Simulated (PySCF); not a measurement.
Isomers of C2H3NS, one GFN2-xTB conformer each. Single-point energies are computed at PBE0/pcSseg-1 (PySCF, gas phase, no added dispersion term), electronic only.

```
SMILES  GFN2-xTB relative energy (kcal/mol)
 CSC#N                                 25.1
CN=C=S                                  0.0
```

Problem. What does PBE0/pcSseg-1 give for the same structures?

Solution. 
```tsv
SMILES	PBE0/pcSseg-1 E (Eh)	PBE0/pcSseg-1 (kcal/mol)	GFN2-xTB (kcal/mol)	point group
CN=C=S	-530.61607	0.0	0.0	Cs
CSC#N	-530.59936	10.5	25.1	Cs
```

Both levels put the same isomer lowest. As drawn, the lower has cumulated double bonds, a C=N bond and a C=S bond, which the higher lacks; the higher has a C≡N group, which the lower lacks.

Problem. Which frontier levels, dipoles and rotational constants go with these structures?

Solution. 
| SMILES | HOMO (eV, PBE0/pcSseg-1) | LUMO (eV) | dipole (D) | A, B, C (MHz) |
| --- | --- | --- | --- | --- |
| CN=C=S | -7.09 | -0.35 | 3.43 | 110111, 2556, 2538 |
| CSC#N | -7.74 | -0.70 | 4.08 | 15219, 4304, 3428 |

Of two timed runs behind this (PBE0/pcSseg-1 NMR shielding; inputs of 7 atoms), the shorter needed 4 s of wall time and the longer 12 s, on one thread (processor not recorded).
